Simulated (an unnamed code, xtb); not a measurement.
Bond length: GFN2-xTB against CCSD(T) for 8 species with O–H bonds (Å; each level at its own relaxed geometries; xtb for GFN2-xTB; the unnamed code for the rest; where no basis is named, def2-TZVP; correlated levels with the program's default frozen cores; DFT functionals carry a dispersion term only where D3 is named; B3LYP without a tag has the VWN-RPA local term).

| species | quantity | GFN2-xTB |
|---|---|---|
| [HOSi]+, singlet | mean O–H bond | 0.969 |
| [BH(OH)]+, singlet | mean O–H bond | 0.970 |
| water, singlet | mean O–H bond | 0.959 |
| SiH(OH), singlet | mean O–H bond | 0.952 |
| hydronium, singlet | mean O–H bond | 0.984 |
| methanol, singlet | mean O–H bond | 0.963 |
| [CH3O]+, singlet | mean O–H bond | 0.993 |
| [H3O2]+, singlet | mean O–H bond | 0.995 |

Q: In which direction, and by how much, should these GFN2-xTB values differ from CCSD(T)?

A: Over these rows GFN2-xTB lies above CCSD(T) in 4 and below it in 3. Mean signed difference +0.000 Å (median +0.001), mean absolute 0.005 Å. Range: -0.013 (SiH(OH), singlet) to +0.008 ([CH3O]+, singlet); nearest: [BH(OH)]+, singlet. Mean absolute difference of the other levels: B3LYP/6-31G* 0.005. Closest to frozen-core CCSD(T)/def2-TZVP on these rows: GFN2-xTB, B3LYP/6-31G* (levels within 20 % of the best count alike).

```tsv
species	quantity	GFN2-xTB	B3LYP/6-31G*	CCSD(T)	GFN2-xTB − CCSD(T)
[HOSi]+, singlet	mean O–H bond	0.969	0.971	0.967	+0.002
[BH(OH)]+, singlet	mean O–H bond	0.970	0.973	0.969	0.000
water, singlet	mean O–H bond	0.959	0.969	0.963	-0.004
SiH(OH), singlet	mean O–H bond	0.952	0.970	0.965	-0.013
hydronium, singlet	mean O–H bond	0.984	0.988	0.981	+0.002
methanol, singlet	mean O–H bond	0.963	0.969	0.963	-0.001
[CH3O]+, singlet	mean O–H bond	0.993	0.989	0.985	+0.008
[H3O2]+, singlet	mean O–H bond	0.995	0.992	0.987	+0.008
```

CCSD(T) is a level with limits of its own, so these are differences from it and not errors. How the rows were picked: each rests on the lowest structure that CCSD(T) found for a species, here main-group singlets alone whose bonds of this kind lie within 0.06 Å of each other, and only if it has the bonds drawn (isomer and cluster sets apart). 16 such values of this class stand on points that pass the checks (modes over 15 cm⁻¹, clear bonding, no singlet with degenerate open orbitals and, where defined, T1 under 0.022 for singlets or 0.03 for open shells and <S²> within 0.1 of the pure value); d metals and atoms beyond krypton are not taken. For 13 of them GFN2-xTB reaches like points (same bonds, angles within 12°, torsions within 30°, angle sums at three-coordinate atoms within 8°) that pass too; the other 3 are left out, so the spread may be understated. These 8, one a species, are a random draw from those not tabulated elsewhere. Differences are taken before rounding.

SiH(OH), singlet: The log notes that the restricted HF determinant, a minimum among restricted ones, is lowered by spin polarisation, as is common in HF with low-lying triplets, stretched bonds or diradicals.
